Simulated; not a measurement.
Job for the program: R-SVWN5/def2-TZVPP on C2H7N (SMILES CCN), a point of a torsion scan.

Input:
```yaml
crystal:
  periodic: [false, false, false]
  atoms:
    - {symbol: C, position_ang: [1.03545018, 0.44441532, -0.00084731]}
    - {symbol: C, position_ang: [-0.09603148, -0.56324674, -0.17428557]}
    - {symbol: N, position_ang: [-1.37766897, 0.11979310, -0.09278175]}
    - {symbol: H, position_ang: [1.99899125, -0.04383404, -0.12157107]}
    - {symbol: H, position_ang: [0.93797633, 1.23247948, -0.74148004]}
    - {symbol: H, position_ang: [0.99285568, 0.89506490, 0.98814996]}
    - {symbol: H, position_ang: [0.01308964, -1.37358759, 0.56628653]}
    - {symbol: H, position_ang: [-0.02155876, -1.01111724, -1.16910735]}
    - {symbol: H, position_ang: [-2.11686427, -0.43030157, -0.51184711]}
    - {symbol: H, position_ang: [-1.62276099, 0.32206740, 0.86905581]}
basis:
  gaussian:
    orbitals: def2-TZVPP
hamiltonian:
  xc: {name: SVWN5}
scf: {lower_state_search: off}
```

Program output:

```
WARN dft: RAYON_NUM_THREADS=2 ignored (pool sized by the plan → 2); use --threads N
Functional definition: SVWN5
these checks for a lower state are left out or cut short: stability, starts, cluster_reference, orbital_swaps, neighbouring_geometries, increment
integrals: 0.07 GiB planned
928 factors; their error is unknown
mean field: 0.70 GiB planned
mean field evaluation 1: about -3630.7947 eV, gradient 8.5e1 eV
mean field evaluation 2: about -3592.9118 eV, gradient 1.5e2 eV
mean field evaluation 4: about -3646.1115 eV, gradient 1.3e1 eV
mean field evaluation 8: about -3646.4409 eV, gradient 2.6e-1 eV
mean field evaluation 16: about -3646.4168 eV, gradient 9.9e-5 eV
mean field -3646.41680546 eV, -134.0033459707 hartree, gradient 4.7e-6 eV, S^2 0.000000; 0 other end points of the search recorded, 0 dependent functions left out
reference -3646.41684029 eV, -134.0033472504 hartree; 13, 13 occupied and 178, 178 virtual orbitals, 928 factors
Total energy: -3646.41684029 eV, -134.0033472504 hartree
Checks for a lower state left out: stability, starts, cluster_reference, orbital_swaps, neighbouring_geometries, increment
```

The run converged.

Cost: around 1.2 core-seconds (rough).
